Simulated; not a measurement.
# AlPH (quartet): trial inputs and their diagnosis at distance P2–H3 = 3.907 Å

2 inputs are run for AlPH (quartet) as typed; the log has to tell whether the result can be used and what must change.

The runs use an electronic-structure code, Gaussian basis; the settings change from run to run.

12 further runs of the same task are left out: 10 that didn't finish, 2 set aside as unsound or not needed.

### 1 The system

The geometry derives from a PBE0/def2-TZVP stationary point (not a proven minimum). One bond is set to the value named and the two fragments are kept rigid.

3 atoms, charge 0, spin multiplicity 4.

Atoms are counted from 1 here; the program's logs count them from 0.

Bond lengths: Al1–P2 2.392 Å.

### 2 Attempt 1

The input, in.yaml:

```yaml
crystal:
  periodic: [false, false, false]
  atoms:
    - {symbol: Al, position_ang: [0.000000, -0.006726, 1.308612]}
    - {symbol: P, position_ang: [0.000000, -0.115213, -1.080607]}
    - {symbol: H, position_ang: [0.000000, 3.720526, -1.823409]}
basis:
  gaussian: {orbitals: cc-pVDZ}
magnetization: {spin_polarized: false, initial_magnetization: 3}
correlation: {method: mp4, electrons: outside_noble_gas}
```

The run is started by

```
dft run in.yaml --threads 1 --pin off --events-out ev --progress --plain --max-ram 2393MiB
```

The program printed:

```text
Error: YAML parse error: error: line 10 column 23: unknown variant `mp4`, expected one of mp2, rpa, ccsd, ccsd_t, bccd, bccd_t, ccsdt, ccsdt_q, ccsdt_q_b, ccsdtq, fci, sc_nevpt2, fic_nevpt4_sd, fic_mrcisd_q, fic_mrcisd_q_relaxed
  --> <input>:10:23
   |
 8 |   gaussian: {orbitals: cc-pVDZ}
 9 | magnetization: {spin_polarized: false, initial_magnetization: 3}
10 | correlation: {method: mp4, electrons: outside_noble_gas}
   |                       ^ unknown variant `mp4`, expected one of mp2, rpa, ccsd, ccsd_t, bccd, bccd_t, ccsdt, ccsdt_q, ccsdt_q_b, ccsdtq, fci, sc_nevpt2, fic_nevpt4_sd, fic_mrcisd_q, fic_mrcisd_q_relaxed
```

Wall time 0.03 s (1 thread of Arm Neoverse V2, shared host).

What is wrong: The run was refused. The method's name isn't one that the program knows. To mend it, name one from the list in the message.

### 3 Attempt 2

The input, in.yaml:

```yaml
crystal:
  periodic: [false, false, false]
  atoms:
    - {symbol: Al, position_ang: [0.000000, -0.006726, 1.308612]}
    - {symbol: P, position_ang: [0.000000, -0.115213, -1.080607]}
    - {symbol: H, position_ang: [0.000000, 3.720526, -1.823409]}
basis:
  gaussian: {orbitals: def2-mTZVP, point_charges: [{charge: -0.50, position_ang: [4.214, 0.461, -0.573]}]}
magnetization: {spin_polarized: false, initial_magnetization: 3}
hamiltonian: {xc: pbe}
correlation: {method: fic_mrcisd_q, electrons: valence, active_space: {window: {electrons: 5, orbitals: 5}}}
accuracy: high
```

The command is unchanged.

The program printed:

```text
Error: invalid value for `correlation.active_space`: it starts from restricted Hartree–Fock orbitals; set hamiltonian.xc: hf without magnetization.spin_polarized
```

Run time: 0.03 s. Hardware: 1 thread of Arm Neoverse V2, shared host.

What is wrong: The run was refused. An active space is asked on a functional's orbitals. To mend it, start from Hartree-Fock.

### 4 How the runs ended

| attempt | level | ended | cause | time |
| --- | --- | --- | --- | --- |
| 1 | 'mp4'/cc-pVDZ | refused | the method's name isn't one that the program knows | 0.03 s |
| 2 | MRCISD+Q(5,5)/def2-mTZVP | refused | an active space is asked on a functional's orbitals | 0.03 s |

2 refused.
